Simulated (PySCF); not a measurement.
PySCF input (M06-2X/def2-TZVPD):

```python
from pyscf import gto, scf, dft

mol = gto.M(
    atom='''
    N     0.00073453   -0.00649234    0.32080948
    O     0.02743334    1.09989995   -0.11821611
    O    -0.02807606   -1.09421916   -0.16249219
    ''',
    basis='def2-tzvpd',
    charge=-1,
    spin=0,
    verbose=4,
)

mf = dft.RKS(mol, xc='m062x').density_fit(auxbasis='def2-universal-jkfit')
mf.grids.level = 4
mf.conv_tol = 1e-9
mf.max_cycle = 100
mf.max_memory = 1500
mf.kernel()
if not mf.converged:
    mf = mf.newton()
    mf.kernel(mf.make_rdm1())
mf.analyze()
```

End of the output:

```
Extra cycle  E= -205.13136771188  delta_E= -1.36e-12  |g|= 6.53e-06  |ddm|= 3.88e-05
converged SCF energy = -205.13136771188
**** SCF Summaries ****
Total Energy =                        -205.131367711879506
Nuclear Repulsion Energy =              65.206687133912538
One-electron Energy =                 -416.491635420372745
Two-electron Energy =                  146.153580574580673
Two-electron Coulomb Energy =          170.344926024328430
DFT Exchange-Correlation Energy =      -24.191345449747750
HOMO-LUMO gap [eV] =                     5.449596397650176
**** MO energy ****
MO #1   energy= -19.4050310292638  occ= 2
MO #2   energy= -19.4050004825268  occ= 2
MO #3   energy= -14.6468955553838  occ= 2
MO #4   energy= -1.0897920844645   occ= 2
MO #5   energy= -0.931397009998534 occ= 2
MO #6   energy= -0.457187183730284 occ= 2
MO #7   energy= -0.346905988443745 occ= 2
MO #8   energy= -0.341217233688041 occ= 2
MO #9   energy= -0.338156247645027 occ= 2
MO #10  energy= -0.147813063817399 occ= 2
MO #11  energy= -0.143132795326328 occ= 2
MO #12  energy= -0.00838120937401499 occ= 2
MO #13  energy= 0.191887766033735  occ= 0
MO #14  energy= 0.199501631178835  occ= 0
MO #15  energy= 0.237046035017146  occ= 0
MO #16  energy= 0.23910469661759   occ= 0
MO #17  energy= 0.256707463673604  occ= 0
MO #18  energy= 0.260917197528818  occ= 0
MO #19  energy= 0.285142504571785  occ= 0
MO #20  energy= 0.286896117240046  occ= 0
MO #21  energy= 0.39230855155336   occ= 0
MO #22  energy= 0.392476417554092  occ= 0
MO #23  energy= 0.507986239040961  occ= 0
MO #24  energy= 0.522498730597756  occ= 0
MO #25  energy= 0.567123784970217  occ= 0
MO #26  energy= 0.597373120646049  occ= 0
MO #27  energy= 0.60392155142179   occ= 0
MO #28  energy= 0.621915470711193  occ= 0
MO #29  energy= 0.631131734241092  occ= 0
MO #30  energy= 0.638625315067572  occ= 0
MO #31  energy= 0.643145341875547  occ= 0
MO #32  energy= 0.665853581041799  occ= 0
MO #33  energy= 0.667604918151732  occ= 0
MO #34  energy= 0.679090434230077  occ= 0
MO #35  energy= 0.728674821917903  occ= 0
MO #36  energy= 0.767809092662337  occ= 0
MO #37  energy= 0.768270990859934  occ= 0
MO #38  energy= 0.779378032467136  occ= 0
MO #39  energy= 0.78351919167107   occ= 0
MO #40  energy= 0.808555184365351  occ= 0
MO #41  energy= 0.817394099194529  occ= 0
MO #42  energy= 0.918028914536897  occ= 0
MO #43  energy= 1.00356860529558   occ= 0
MO #44  energy= 1.11080045776628   occ= 0
MO #45  energy= 1.15430421682751   occ= 0
MO #46  energy= 1.17198128423698   occ= 0
MO #47  energy= 1.22395734377619   occ= 0
MO #48  energy= 1.22770746913022   occ= 0
MO #49  energy= 1.23912910194708   occ= 0
MO #50  energy= 1.45228848938175   occ= 0
MO #51  energy= 1.48325970752848   occ= 0
MO #52  energy= 1.52066530353633   occ= 0
MO #53  energy= 1.52605978432821   occ= 0
MO #54  energy= 1.59431751046441   occ= 0
MO #55  energy= 1.80490556201584   occ= 0
MO #56  energy= 1.8963647821749    occ= 0
MO #57  energy= 1.98328657944715   occ= 0
MO #58  energy= 2.02218347668434   occ= 0
MO #59  energy= 2.06774897864194   occ= 0
MO #60  energy= 2.15918125203775   occ= 0
MO #61  energy= 2.22368506682183   occ= 0
MO #62  energy= 2.38981127241502   occ= 0
MO #63  energy= 2.45928053606012   occ= 0
MO #64  energy= 2.5102035827771    occ= 0
MO #65  energy= 2.5235171330749    occ= 0
MO #66  energy= 2.53030228681866   occ= 0
MO #67  energy= 2.62040329191446   occ= 0
MO #68  energy= 2.81446221971059   occ= 0
MO #69  energy= 2.88734198568538   occ= 0
MO #70  energy= 3.13348215667983   occ= 0
MO #71  energy= 3.27272801645306   occ= 0
MO #72  energy= 3.27430146572563   occ= 0
MO #73  energy= 3.37525650509239   occ= 0
MO #74  energy= 3.52688163923396   occ= 0
MO #75  energy= 3.5916016262286    occ= 0
MO #76  energy= 3.65503620148736   occ= 0
MO #77  energy= 4.06231627864324   occ= 0
MO #78  energy= 4.08680166951696   occ= 0
MO #79  energy= 4.10047588808298   occ= 0
MO #80  energy= 4.18242807416452   occ= 0
MO #81  energy= 4.2973986789958    occ= 0
MO #82  energy= 4.54465854244985   occ= 0
MO #83  energy= 4.64626851229962   occ= 0
MO #84  energy= 4.80212809566534   occ= 0
MO #85  energy= 4.86317256458007   occ= 0
MO #86  energy= 4.88898542206391   occ= 0
MO #87  energy= 4.91910493069614   occ= 0
MO #88  energy= 4.99222015648751   occ= 0
MO #89  energy= 5.33197276878549   occ= 0
MO #90  energy= 5.37552540303674   occ= 0
MO #91  energy= 5.39540524337637   occ= 0
MO #92  energy= 5.42708691213881   occ= 0
MO #93  energy= 5.44118623515084   occ= 0
MO #94  energy= 5.44118957943254   occ= 0
MO #95  energy= 5.72445761887921   occ= 0
MO #96  energy= 5.80534397155062   occ= 0
MO #97  energy= 5.86732050733501   occ= 0
MO #98  energy= 5.89285858094146   occ= 0
MO #99  energy= 6.43640420914964   occ= 0
MO #100 energy= 6.59219232645228   occ= 0
MO #101 energy= 6.65533849397186   occ= 0
MO #102 energy= 6.66486465047037   occ= 0
MO #103 energy= 6.67046819127551   occ= 0
MO #104 energy= 6.69525488401418   occ= 0
MO #105 energy= 6.77357343373418   occ= 0
MO #106 energy= 6.85641646383061   occ= 0
MO #107 energy= 7.16669269621023   occ= 0
MO #108 energy= 7.21798630378504   occ= 0
MO #109 energy= 7.22145678945342   occ= 0
MO #110 energy= 7.31392234837035   occ= 0
MO #111 energy= 7.52354252821743   occ= 0
MO #112 energy= 7.53430435235683   occ= 0
MO #113 energy= 7.79618951056693   occ= 0
MO #114 energy= 7.87914246227703   occ= 0
MO #115 energy= 32.7740736436599   occ= 0
MO #116 energy= 44.5656517498263   occ= 0
MO #117 energy= 44.6798955614841   occ= 0
 ** Mulliken pop on meta-lowdin orthogonal AOs  **
 ** Mulliken pop  **
pop of  0 N 1s            1.99996
pop of  0 N 2s            1.37122
pop of  0 N 3s            0.06603
pop of  0 N 4s            0.00866
pop of  0 N 5s            0.00498
pop of  0 N 6s            0.00128
pop of  0 N 2px           0.92008
pop of  0 N 2py           0.91612
pop of  0 N 2pz           1.48400
pop of  0 N 3px           0.00073
pop of  0 N 3py           0.01451
pop of  0 N 3pz           0.00315
pop of  0 N 4px           0.00017
pop of  0 N 4py           0.00050
pop of  0 N 4pz           0.00014
pop of  0 N 3dxy          0.00893
pop of  0 N 3dyz          0.00758
pop of  0 N 3dz^2         0.00527
pop of  0 N 3dxz          0.00275
pop of  0 N 3dx2-y2       0.00965
pop of  0 N 4dxy          0.00055
pop of  0 N 4dyz          0.00009
pop of  0 N 4dz^2         0.00306
pop of  0 N 4dxz          0.00000
pop of  0 N 4dx2-y2       0.00277
pop of  0 N 5dxy          0.00079
pop of  0 N 5dyz          0.00072
pop of  0 N 5dz^2         0.00544
pop of  0 N 5dxz          0.00009
pop of  0 N 5dx2-y2       0.00290
pop of  0 N 4f-3          0.00102
pop of  0 N 4f-2          0.00003
pop of  0 N 4f-1          0.00049
pop of  0 N 4f+0          0.00065
pop of  0 N 4f+1          0.00002
pop of  0 N 4f+2          0.00137
pop of  0 N 4f+3          0.00053
pop of  1 O 1s            1.99998
pop of  1 O 2s            1.73151
pop of  1 O 3s            0.02397
pop of  1 O 4s            0.01259
pop of  1 O 5s            0.01085
pop of  1 O 6s            0.00365
pop of  1 O 2px           1.52368
pop of  1 O 2py           1.38002
pop of  1 O 2pz           1.83937
pop of  1 O 3px           0.00412
pop of  1 O 3py           0.01020
pop of  1 O 3pz           0.00720
pop of  1 O 4px           0.00019
pop of  1 O 4py           0.00380
pop of  1 O 4pz           0.00053
pop of  1 O 5px           0.00004
pop of  1 O 5py           0.00069
pop of  1 O 5pz           0.00021
pop of  1 O 3dxy          0.00282
pop of  1 O 3dyz          0.00367
pop of  1 O 3dz^2         0.00228
pop of  1 O 3dxz          0.00040
pop of  1 O 3dx2-y2       0.00655
pop of  1 O 4dxy          0.00004
pop of  1 O 4dyz          0.00059
pop of  1 O 4dz^2         0.00071
pop of  1 O 4dxz          0.00006
pop of  1 O 4dx2-y2       0.00092
pop of  1 O 5dxy          0.00094
pop of  1 O 5dyz          0.00200
pop of  1 O 5dz^2         0.00111
pop of  1 O 5dxz          0.00007
pop of  1 O 5dx2-y2       0.00040
pop of  1 O 4f-3          0.00044
pop of  1 O 4f-2          0.00010
pop of  1 O 4f-1          0.00027
pop of  1 O 4f+0          0.00028
pop of  1 O 4f+1          0.00002
pop of  1 O 4f+2          0.00049
pop of  1 O 4f+3          0.00018
pop of  2 O 1s            1.99998
pop of  2 O 2s            1.73151
pop of  2 O 3s            0.02397
pop of  2 O 4s            0.01259
pop of  2 O 5s            0.01085
pop of  2 O 6s            0.00365
pop of  2 O 2px           1.52363
pop of  2 O 2py           1.39498
pop of  2 O 2pz           1.82445
pop of  2 O 3px           0.00412
pop of  2 O 3py           0.01067
pop of  2 O 3pz           0.00673
pop of  2 O 4px           0.00019
pop of  2 O 4py           0.00369
pop of  2 O 4pz           0.00064
pop of  2 O 5px           0.00004
pop of  2 O 5py           0.00067
pop of  2 O 5pz           0.00023
pop of  2 O 3dxy          0.00274
pop of  2 O 3dyz          0.00415
pop of  2 O 3dz^2         0.00210
pop of  2 O 3dxz          0.00048
pop of  2 O 3dx2-y2       0.00625
pop of  2 O 4dxy          0.00005
pop of  2 O 4dyz          0.00056
pop of  2 O 4dz^2         0.00074
pop of  2 O 4dxz          0.00006
pop of  2 O 4dx2-y2       0.00092
pop of  2 O 5dxy          0.00092
pop of  2 O 5dyz          0.00177
pop of  2 O 5dz^2         0.00130
pop of  2 O 5dxz          0.00008
pop of  2 O 5dx2-y2       0.00044
pop of  2 O 4f-3          0.00040
pop of  2 O 4f-2          0.00012
pop of  2 O 4f-1          0.00026
pop of  2 O 4f+0          0.00028
pop of  2 O 4f+1          0.00001
pop of  2 O 4f+2          0.00053
pop of  2 O 4f+3          0.00016
 ** Mulliken atomic charges  **
charge of    0N =      0.15379
charge of    1O =     -0.57690
charge of    2O =     -0.57690

WARN: System has nonzero charge -1; the dipole moment is origin-dependent.
Location of origin: [0. 0. 0.]

Dipole moment(X, Y, Z, Debye):  0.00063, -0.00568,  0.27975
```
